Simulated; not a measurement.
Mulliken charges of C3H4OS, SMILES `C=CSC=O` from r2SCAN/def2-TZVPP (PBE0-D4/def2-TZVP geometry).

| atom | x (Å) | y (Å) | z (Å) | charge (e) |
| --- | --- | --- | --- | --- |
| C1 | 0.965 | 0.126 | 1.667 | -0.202 |
| C2 | 0.374 | 0.214 | 0.483 | -0.046 |
| S3 | -0.601 | -1.064 | -0.194 | 0.029 |
| C4 | -1.070 | -0.333 | -1.728 | 0.167 |
| O5 | -0.759 | 0.753 | -2.124 | -0.300 |
| H6 | 1.559 | 0.952 | 2.037 | 0.094 |
| H7 | 0.882 | -0.751 | 2.298 | 0.081 |
| H8 | 0.450 | 1.087 | -0.158 | 0.119 |
| H9 | -1.710 | -1.029 | -2.299 | 0.059 |

By hand: the dipole of these point charges (1 e Å = 4.8032 D).

Σ q r = (-0.010, -0.250, 0.207) e Å, of length 0.325 e Å = 1.56 D.

How does the dipole of the full density compare? (Best estimate.)

The calculation gave: (0.017, -0.224, 0.235) e Å, 1.56 D; the point charges give 1.00 times that, at 8° from its direction.

Point charges leave out the atoms' own dipoles, such as those of lone pairs, and Mulliken's split depends on the basis, so the close match here is no proof of good charges.

Wall-clock times of runs on this molecule (9 atoms): PBE0-D4/def2-TZVPP single point, 4.4 s; PBE0-D4/def2-TZVP relaxation, 41 s; PBE0-D4/def2-TZVP vibrational analysis, 3.2 min. They ran on 2 threads of Arm Neoverse V1. The hosts were shared, so the times are rough. The program was a development build.
